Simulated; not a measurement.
**Scan of BH₄⁺, singlet**

All five atoms lie in one plane.

Starting geometry (PBE0/def2-TZVP stationary point for this spin, not checked as a minimum):

```csv
atom,x (Å),y (Å),z (Å)
B,0.0000,0.0000,0.0000
H,-0.0156,0.8614,0.8498
H,-0.0213,-0.8500,0.8612
H,0.0213,0.8500,-0.8612
H,0.0156,-0.8614,-0.8498
```

From there H3 moves along the line of the two atoms named below, all else staying in place; atoms are numbered as listed. Energies are in kJ/mol, counted from the starting geometry at the same level.

Basis cc-pVDZ. Only valence electrons are correlated (noble-gas cores frozen). R marks a restricted (for open shells ROHF) determinant, U an unrestricted one.

Unrestricted rows (U) aren't spin-pure: their determinants' ⟨S²⟩ exceeds S(S+1) by up to 1.02, so they mix in states of higher spin. A value is left out where its run failed or describes another state than the reference as far as symmetry and spin tell, or, spin-broken singlets apart, can't be checked. So is a cluster or MP2 value whose T1 reaches 0.2, or 0.1 on a determinant over 1 eV above the lowest, or whose CCSD ends far below full CI on such a determinant.

Full CI is exact within this basis and frozen core; it isn't the basis-set limit. The frozen core follows each run's orbitals, which can shift R against U totals by a few meV.

| distance B1-H3 (Å) | full CI | unpaired electrons (full CI) | error UHF | error CISD | error BCCD(T) | error RCCSDT | error UCCSDT | error UCCSDT(Q) |
| --- | --- | --- | --- | --- | --- | --- | --- | --- |
| 0.982 | 96.0 | 0.05 | -7.4 | -1.7 | -0.2 | -0.1 | -0.1 | 0.0 |
| 1.091 | 23.8 | 0.06 | -4.1 | -1.0 | -0.1 | 0.0 | 0.0 | 0.0 |
| 1.210 | 0.0 | 0.06 | 0.0 | 0.0 | 0.0 | 0.0 | 0.0 | 0.0 |
| 1.346 | 11.6 | 0.07 | 5.3 | 1.4 | 0.1 | 0.0 | 0.0 | 0.0 |
| 1.474 | 41.7 | 0.08 | 11.0 | 2.9 | 0.3 | 0.1 | 0.1 | 0.0 |
| 1.634 | 89.5 | 0.11 | 17.3 | 5.4 | 0.5 | 0.2 | – | – |
| 1.928 | 177.7 | 0.21 | -3.4 | 11.6 | 0.9 | 0.2 | 0.6 | 0.1 |
| 2.254 | 255.0 | 0.43 | -43.4 | 21.9 | 1.3 | 0.3 | 0.9 | 0.0 |
| 2.639 | 312.7 | 0.88 | -81.7 | 39.2 | 1.3* | 0.4* | 1.3* | -0.1* |
| 3.207 | 349.2 | 1.61 | -108.5 | 70.3 | -1.4* | 0.4* | 1.3 | 0.4 |
| 4.022 | 360.2 | 1.98 | -116.3 | 104.0 | -8.2* | – | 0.0 | 0.3 |

An asterisk marks runs whose energy the program itself flagged as in doubt.

Unpaired electrons are Σ n²(2−n)² over natural occupations. Errors are those of relative energies. In total energy the starting point itself misses full CI by: UHF 357.5, CISD 20.8, BCCD(T) 1.9, RCCSDT 0.5, UCCSDT 0.5, UCCSDT(Q) 0.1 kJ/mol.

Spread of the error over the points with a reference, to 4.022 Å (largest less smallest): RCCSDT 0.5 (10 of 11 points), UCCSDT(Q) 0.5 (10 of 11 points), UCCSDT 1.4 (10 of 11 points), BCCD(T) 9.5, CISD 105.7, UHF 133.6 kJ/mol.

Going outwards, the relative energy of BCCD(T) first misses by more than 4.2 kJ/mol (1 kcal/mol) at 4.022 Å.

CISD is cut at a fixed excitation level from one determinant, and lies 104.0 kJ/mol too high at 4.022 Å.

Time and hardware: 216 timed runs behind this (inputs of 5 atoms) needed 0.15 to 25 s of wall time each (median 0.99 s), on one thread of Intel Xeon Platinum 8375C. For example: BCCD(T)/cc-pVDZ (11 runs), 0.3 to 1.5 s each; PBE0/cc-pVDZ (17 runs), 0.3 to 9.5 s each; PBE/cc-pVDZ (11 runs), 0.27 to 2 s each; CCSD(T)/cc-pVDZ (17 runs), 0.27 to 1.6 s each; CCSDT(Q)/cc-pVDZ (17 runs), 1 to 7 s each. Launch command: `dft run in.yaml --threads 1 --pin off --events-out ev --progress --plain --max-ram 2393MiB`. The times give a sense of scale, and aren't a controlled comparison. The hosts were shared, and the program was a development build.
